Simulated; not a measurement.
## CH2AlS: structure from calculated spectroscopic constants

These gas-phase data were calculated for one isomer of CH2AlS at B3LYP-D3(BJ)/def2-SVP (harmonic, unscaled wavenumbers; equilibrium rotational constants with average atomic masses):

* rotational constants: 18.57, 6.48, 4.804 GHz
* all wavenumbers above 1500 cm⁻¹: 3233, 2018

Candidates:

(1) `[CH]1[AlH][S]1`, a doublet
(2) `[CH2]1[Al][S]1`, a doublet

Which candidate do the data belong to?

Candidate (1). The band at 2018 cm⁻¹ lies where the Al–H stretch is expected; (2) has no mode between 1700 and 2050 cm⁻¹.

The same quantities for all candidates:

```
     rotational constants (GHz)  wavenumbers above 1500 cm⁻¹  E above the lowest, B3LYP-D3(BJ)/def2-SVP (kcal/mol)
(1)          18.57, 6.48, 4.804                   3233, 2018                                                  13.2
(2)         14.35, 7.202, 4.952                   3178, 3091                                                   0.0
```

Harmonic stretches to hydrogen usually lie a few per cent above observed fundamentals. Open shells are spin-unrestricted. Programs: an electronic-structure code.

Timing: 4 timed runs behind this (inputs of 5 atoms) took 53 s to 1.7 min of wall time each, on one thread of AMD EPYC (Zen 3). Launch command: `dft run input.yaml --threads 1 --pin off --max-ram 2610MiB --events-out events.jsonl --progress --plain --runs-dir runs`. The hosts were shared, so the times are rough. The program was a development build.
